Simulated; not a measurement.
# Nudged elastic band run: C₂H₇N

input.yaml

```yaml
crystal:
  periodic: [false, false, false]
  atoms:
    - { symbol: "N", position_ang: [-1.371806, -0.172978, -0.032017] }
    - { symbol: C, position_ang: [0.010739, -0.446941, 0.324126] }
    - { symbol: H, position_ang: [0.405588, -1.403746, -0.081954] }
    - { symbol: H, position_ang: [0.066868, -0.539954, 1.421231] }
    - { symbol: C, position_ang: [0.910925, 0.688444, -0.125911] }
    - { symbol: H, position_ang: [1.952777, 0.520168, 0.180439] }
    - { symbol: H, position_ang: [0.900131, 0.78831, -1.22277] }
    - { symbol: H, position_ang: [0.565654, 1.641424, 0.298636] }
    - { symbol: H, position_ang: [-1.466582, -0.145979, -1.045686] }
    - { symbol: H, position_ang: [-1.974492, -0.928649, 0.283906] }
basis:
  gaussian: { orbitals: def2-SVP }
hamiltonian:
  xc: r2scanh
  dispersion: d4
neb:
  order_check: false
  images: 7
  f_tol: 0.05
  max_iterations: 60
  final_atoms:
    - { symbol: "N", position_ang: [-2.27624587, 0.36535644, -0.08975113] }
    - { symbol: C, position_ang: [0.91492206, -0.61031606, 0.20044033] }
    - { symbol: H, position_ang: [0.50709574, -1.27784157, -0.56274209] }
    - { symbol: H, position_ang: [0.58449386, -0.78187249, 1.22818326] }
    - { symbol: C, position_ang: [1.78003612, 0.3559215, -0.10325915] }
    - { symbol: H, position_ang: [2.19081879, 1.01962003, 0.66205549] }
    - { symbol: H, position_ang: [2.11343621, 0.52529333, -1.13029943] }
    - { symbol: H, position_ang: [-1.41108352, 0.90274368, -0.06583907] }
    - { symbol: H, position_ang: [-2.16470016, -0.27139163, -0.87667866] }
    - { symbol: H, position_ang: [-2.23897122, -0.22741422, 0.73789045] }
  initial_path:
    images:
      - { positions_ang: [[-1.371806, -0.172978, -0.032017], [0.010739, -0.446941, 0.324126], [0.405588, -1.403746, -0.081954], [0.066868, -0.539954, 1.421231], [0.910925, 0.688444, -0.125911], [1.952777, 0.520168, 0.180439], [0.900131, 0.78831, -1.22277], [0.565654, 1.641424, 0.298636], [-1.466582, -0.145979, -1.045686], [-1.974492, -0.928649, 0.283906]] }
      - { positions_ang: [[-1.33821594, -0.10619353, -0.01923714], [0.07767985, -0.49281389, 0.29998674], [0.38819813, -1.42382783, -0.17079251], [0.13198815, -0.63424199, 1.38344208], [0.93325932, 0.6738269, -0.13318996], [1.87412472, 0.65103023, 0.2880072], [1.04802805, 0.74149651, -1.19642629], [0.34594181, 1.50083681, 0.1838107], [-1.48755054, -0.15143142, -1.01299825], [-1.97365155, -0.7585828, 0.37739743]] }
      - { positions_ang: [[-1.30462588, -0.03940905, -0.00645727], [0.14462071, -0.53868677, 0.27584749], [0.37080826, -1.44390965, -0.25963103], [0.19710829, -0.72852998, 1.34565315], [0.95559363, 0.65920979, -0.14046892], [1.79547244, 0.78189247, 0.39557541], [1.19592511, 0.69468301, -1.17008257], [0.12622962, 1.36024962, 0.06898539], [-1.50851909, -0.15688384, -0.9803105], [-1.97281109, -0.5885166, 0.47088885]] }
      - { positions_ang: [[-1.27103581, 0.02737542, 0.00632259], [0.21156156, -0.58455966, 0.25170823], [0.35341839, -1.46399148, -0.34846954], [0.26222844, -0.82281797, 1.30786423], [0.97792795, 0.64459269, -0.14774789], [1.71682016, 0.9127547, 0.50314361], [1.34382216, 0.64786952, -1.14373886], [-0.09348257, 1.21966243, -0.04583991], [-1.52948763, -0.16233626, -0.94762275], [-1.97197064, -0.4184504, 0.56438028]] }
      - { positions_ang: [[-1.23744575, 0.09415989, 0.01910246], [0.27850242, -0.63043254, 0.22756897], [0.33602852, -1.4840733, -0.43730806], [0.32734859, -0.91710596, 1.27007531], [1.00026227, 0.62997559, -0.15502685], [1.63816788, 1.04361693, 0.61071182], [1.49171921, 0.60105603, -1.11739515], [-0.31319477, 1.07907524, -0.16066522], [-1.55045618, -0.16778868, -0.91493499], [-1.97113018, -0.24838419, 0.65787171]] }
      - { positions_ang: [[-1.49714578, 0.16195903, -0.00811094], [0.43760733, -0.62540342, 0.22078681], [0.37879533, -1.43251537, -0.46866656], [0.3916349, -0.88329759, 1.25960229], [1.19520573, 0.56146206, -0.14208492], [1.77633061, 1.03761771, 0.62354774], [1.64714846, 0.58211535, -1.12062122], [-0.58766696, 1.03499235, -0.13695868], [-1.70401717, -0.19368942, -0.90537091], [-2.03809044, -0.2431417, 0.67787639]] }
      - { positions_ang: [[-1.75684581, 0.22975817, -0.03532434], [0.59671224, -0.6203743, 0.21400465], [0.42156213, -1.38095743, -0.50002507], [0.45592122, -0.84948922, 1.24912928], [1.39014919, 0.49294854, -0.129143], [1.91449333, 1.03161848, 0.63638365], [1.80257771, 0.56317468, -1.12384729], [-0.86213915, 0.99090946, -0.11325214], [-1.85757817, -0.21959015, -0.89580682], [-2.1050507, -0.23789921, 0.69788108]] }
      - { positions_ang: [[-2.01654584, 0.2975573, -0.06253773], [0.75581715, -0.61534518, 0.20722249], [0.46432894, -1.3293995, -0.53138358], [0.52020754, -0.81568086, 1.23865627], [1.58509265, 0.42443502, -0.11620108], [2.05265606, 1.02561925, 0.64921957], [1.95800696, 0.544234, -1.12707336], [-1.13661133, 0.94682657, -0.08954561], [-2.01113917, -0.24549089, -0.88624274], [-2.17201096, -0.23265672, 0.71788576]] }
      - { positions_ang: [[-2.27624587, 0.36535644, -0.08975113], [0.91492206, -0.61031606, 0.20044033], [0.50709574, -1.27784157, -0.56274209], [0.58449386, -0.78187249, 1.22818326], [1.78003612, 0.3559215, -0.10325915], [2.19081879, 1.01962003, 0.66205549], [2.11343621, 0.52529333, -1.13029943], [-1.41108352, 0.90274368, -0.06583907], [-2.16470016, -0.27139163, -0.87667866], [-2.23897122, -0.22741422, 0.73789045]] }
```

Launched with:

```bash
$ dft run input.yaml --threads 2 --pin off --max-ram 3072MiB --backend cpu --events-out ev --progress --plain --runs-dir out
```

Output, in part (warnings, iteration lines, the closing report on the highest movable image, with atoms numbered from 0):

```
NEB end point (image 0): max|allowed force component| = 1.105e-2 eV/Å (the criterion of neb.relax_end_points is 1.000e-2)
NEB end point (image 8): max|allowed force component| = 1.515e-2 eV/Å (the criterion of neb.relax_end_points is 1.000e-2)
NEB iter   1: max|band force component| = 5.744e0 eV/Å  barrier→ = 3.8795 eV  barrier← = 2.8623 eV  Δτ_max = 0.2000 Å  (209 SCF iters)
NEB iter   2: max|band force component| = 2.680e0 eV/Å  barrier→ = 2.9802 eV  barrier← = 1.9630 eV  Δτ_max = 0.2000 Å  (183 SCF iters)
NEB iter   3: max|band force component| = 1.789e1 eV/Å  barrier→ = 3.3875 eV  barrier← = 2.3704 eV  Δτ_max = 0.0991 Å  (181 SCF iters)
NEB iter   4: max|band force component| = 8.139e0 eV/Å  barrier→ = 3.4756 eV  barrier← = 2.4585 eV  Δτ_max = 0.1980 Å  (173 SCF iters)
NEB iter   5: max|band force component| = 2.823e0 eV/Å  barrier→ = 3.0667 eV  barrier← = 2.0495 eV  Δτ_max = 0.0815 Å  (173 SCF iters)
NEB iter   6: max|band force component| = 7.450e-1 eV/Å  barrier→ = 3.1105 eV  barrier← = 2.0934 eV  Δτ_max = 0.0469 Å  (168 SCF iters)
NEB iter   7: max|band force component| = 1.961e0 eV/Å  barrier→ = 3.0200 eV  barrier← = 2.0028 eV  CI = image 4  Δτ_max = 0.1363 Å  (161 SCF iters)
NEB iter   8: max|band force component| = 8.527e-1 eV/Å  barrier→ = 3.2802 eV  barrier← = 2.2630 eV  CI = image 4  Δτ_max = 0.0697 Å  (174 SCF iters)
NEB iter   9: max|band force component| = 5.110e-1 eV/Å  barrier→ = 3.2627 eV  barrier← = 2.2455 eV  CI = image 4  Δτ_max = 0.0375 Å  (163 SCF iters)
NEB iter  10: max|band force component| = 4.702e-1 eV/Å  barrier→ = 3.2415 eV  barrier← = 2.2243 eV  CI = image 4  Δτ_max = 0.0762 Å  (160 SCF iters)
NEB iter  11: max|band force component| = 6.496e-1 eV/Å  barrier→ = 3.2043 eV  barrier← = 2.1871 eV  CI = image 4  Δτ_max = 0.0377 Å  (167 SCF iters)
NEB iter  12: max|band force component| = 5.972e-1 eV/Å  barrier→ = 3.1845 eV  barrier← = 2.1674 eV  CI = image 4  Δτ_max = 0.0590 Å  (161 SCF iters)
NEB iter  13: max|band force component| = 3.204e-1 eV/Å  barrier→ = 3.1553 eV  barrier← = 2.1381 eV  CI = image 4  Δτ_max = 0.0599 Å  (160 SCF iters)
NEB iter  14: max|band force component| = 1.313e-1 eV/Å  barrier→ = 3.1392 eV  barrier← = 2.1220 eV  CI = image 4  Δτ_max = 0.0320 Å  (160 SCF iters)
NEB iter  15: max|band force component| = 6.536e-2 eV/Å  barrier→ = 3.1361 eV  barrier← = 2.1189 eV  CI = image 4  Δτ_max = 0.0066 Å  (162 SCF iters)
NEB iter  16: max|band force component| = 3.122e-2 eV/Å  barrier→ = 3.1362 eV  barrier← = 2.1190 eV  CI = image 4  Δτ_max = 0.0000 Å  (317 SCF iters)
Total energy: -3669.82674521 eV, -134.8636453885 hartree
Atom 0 at    -1.211324     0.014162    -0.049405 Å, force    -0.001016     0.030545    -0.026868 eV/Å
Atom 1 at     0.295591    -0.553387     0.159393 Å, force     0.016469    -0.027211     0.017880 eV/Å
Atom 2 at     0.356409    -1.401923    -0.539699 Å, force    -0.006719     0.004648    -0.001260 eV/Å
Atom 3 at     0.287301    -0.935118     1.192162 Å, force     0.005197     0.001130    -0.004223 eV/Å
Atom 4 at     1.098720     0.639030    -0.126701 Å, force     0.009173     0.017696    -0.002253 eV/Å
Atom 5 at     1.655898     1.043289     0.726984 Å, force    -0.003116     0.000563    -0.000109 eV/Å
Atom 6 at     1.715227     0.583359    -1.031913 Å, force    -0.001309    -0.005047    -0.001137 eV/Å
Atom 7 at    -0.651236     0.971759    -0.270002 Å, force    -0.013715    -0.019461     0.017118 eV/Å
Atom 8 at    -1.730933    -0.380871    -0.841975 Å, force    -0.005547    -0.005342     0.004533 eV/Å
Atom 9 at    -1.815852     0.019798     0.781155 Å, force     0.000583     0.002479    -0.003679 eV/Å
Dipole moment:    -0.844856    -0.445690     0.082032 e Å
```

The forces met the threshold. Neighbouring images differ by up to 2.3 eV, so the band resolves the path poorly. A vibrational analysis at the climbing image gives one clearly imaginary mode, 1022i cm⁻¹: a first-order saddle point. The orbitals stay closed-shell, which can raise the energy where a bond breaks towards radicals; this wasn't checked here.

Final band (atoms are numbered from 1 in the order of the input):

```
image  path coordinate (Å)  energy (kcal/mol)  N1–C2 (Å)  C5–H8 (Å)  N1–H8 (Å)
    0                 0.00                0.0       1.45       1.10       2.67
    1                 0.76                2.0       1.46       1.10       2.52
    2                 1.52                5.2       1.46       1.10       2.40
    3                 2.27               20.4       1.47       1.14       1.87
    4                 3.03               72.3       1.62       1.79       1.13
    5                 3.65               44.5       2.18       2.27       1.02
    6                 4.28               26.8       2.86       2.46       1.01
    7                 4.90               23.7       3.24       2.91       1.02
    8                 5.53               23.5       3.35       3.24       1.02
```

Time of the run: 99 s on 2 threads of Intel(R) Xeon(R) 6975P-C (Granite Rapids) (shared host), peak memory 0.17 GiB.
